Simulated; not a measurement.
Input file:

```yaml
crystal:
  periodic: [false, false, false]
  atoms:
    - {symbol: Na, position_ang: [1.113550, 0.000000, 1.120244]}
    - {symbol: Mg, position_ang: [-1.061529, 0.000000, -0.969228]}
    - {symbol: H, position_ang: [0.198619, 0.000000, -2.179779]}
basis:
  gaussian: {orbitals: aug-cc-pVTZ}
magnetization: {spin_polarized: false}
correlation: {method: ccsdtq, electrons: all}
accuracy: high
output: {forces: true}
```

```sh
$ dft run in.yaml --threads 1 --pin off --events-out ev --progress --plain --max-ram 2393MiB
```

Task: One thing in this input was set wrong on purpose, beside settings that are merely unusual. What is the gravest fault, and what does the program do?

Result: Too large for memory. How the run ends: out of memory.
```
1669 factors; integrals over basis functions are off by at most 3.1e-9 eV
mean field evaluation 1: about -9850.0314 eV, gradient 8.0e0 eV
mean field evaluation 2: about -9850.0454 eV, gradient 8.0e0 eV
mean field evaluation 4: about -9850.5568 eV, gradient 5.8e-1 eV
mean field evaluation 8: about -9850.5626 eV, gradient 1.0e-3 eV
mean field evaluation 16: about -9850.5439 eV, gradient 1.1e-1 eV
mean field evaluation 32: about -9847.7784 eV, gradient 2.9e0 eV
mean field -9850.56264028 eV, -362.0015000790 hartree, gradient 4.9e-8 eV, S^2 0.000000; 0 other end points of the search recorded, 0 dependent functions left out; unrestricted orbitals would lower it
reference -9850.56264028 eV, -362.0015000790 hartree; 12, 12 occupied and 111, 111 virtual orbitals, 1669 factors
Error: the run needs more than the 2.33 GiB of memory given, because the steps of its equations don't fit beside its arrays
refused for memory
```

Time and hardware: the CCSDTQ/aug-cc-pVTZ run behind this (3 atoms in its input) lasted 10 s of wall time on one thread of Intel Xeon at 2.6 GHz. The host was shared, so the time is rough. The program was a development build.
